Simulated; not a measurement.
Cost against result

Saddle point of CH$_{6}$N$_{2}$O$_{2}$, singlet (CH₃NO₂ ([NH2][C]([O])[OH]) + NH₃ → CH₃NO₂ ([NH][C]([OH])[OH]) + NH₃; bonds formed: H1–N7, O5–H6; bonds broken: H1–N2, H6–N7), PBE0-D4/def2-TZVP structure:

H1  (0.074, -1.279, 0.134)
N2  (1.163, -0.179, -0.261)
C3  (0.499, 0.938, -0.232)
O4  (1.139, 2.094, -0.525)
O5  (-0.738, 1.041, 0.055)
H6  (-1.135, -0.262, 0.306)
N7  (-0.983, -1.399, 0.404)
H8  (2.131, -0.040, -0.512)
H9  (0.474, 2.788, -0.446)
H10  (-1.117, -1.756, 1.341)
H11  (-1.506, -1.947, -0.266)
(Å)

Barriers are electronic and count from the start structure reached by relaxing down the imaginary mode.

Program: an electronic-structure code. Basis: as named in each row. Cores are frozen in the correlated methods. B3LYP uses VWN-RPA correlation. Extrapolation: Hartree–Fock as exp(−7.88 √X), correlation as X^−2.97.

Times are rough, for one single point on 4 threads of a shared host (Oxide Virtual Turin-like).

The estimate by CCSD(T) at an estimated basis limit (MP2 extrapolated from triple and quadruple zeta, plus CCSD(T) − MP2 in triple zeta) is 0.986 eV.

```tsv
method	basis	time (s)	barrier (eV)	method less estimate
HF	STO-3G	under 1	1.113	0.127
PBE-D4	STO-3G	under 1	-0.388	-1.375
SPW92	def2-SVP	under 1	0.384	-0.603
B3LYP-D4	6-31G	under 1	0.745	-0.241
PBE0-D4	def2-SVP	under 1	0.825	-0.162
PBE-D4	def2-SVP	under 1	0.690	-0.296
SPW92	def2-TZVPP	1	0.465	-0.521
PBE-D4	def2-TZVPP	2	0.765	-0.222
BLYP-D4	def2-TZVPP	2	0.877	-0.110
wB97M-V	def2-SVP	2	0.931	-0.055
PBE0-D4	def2-TZVPP	2	0.880	-0.106
r2SCAN-D4	def2-TZVPP	2	0.835	-0.152
B3LYP-D4	def2-TZVPP	2	0.960	-0.027
CAM-B3LYP-D4	def2-TZVPP	2	0.968	-0.019
r2SCAN0-D4	def2-TZVPP	3	0.921	-0.066
BHLYP-D4	def2-TZVPP	3	1.104	0.118
B97M-V	def2-TZVPP	4	1.045	0.058
B2PLYP	def2-TZVPP	4	0.992	0.005
CCSD(T)	def2-SVP	4	1.041	0.055
wB97X-V	def2-TZVPP	4	1.002	0.016
wB97M-V	def2-TZVPP	4	1.003	0.016
PBE-QIDH	def2-TZVPP	6	0.949	-0.037
RPA on PBE	def2-TZVPP	6	0.992	0.005
MP2	def2-QZVPP	17	0.940	-0.046
CCSD(T)	def2-TZVPP	98	0.993	0.006
```

All methods are single points on the PBE0-D4 structures; a negative value means that the method puts the saddle structure below the start.

The T1 diagnostic stays at or below 0.014.

Labels in which every atom is bracketed show which atoms are joined, not bond orders.
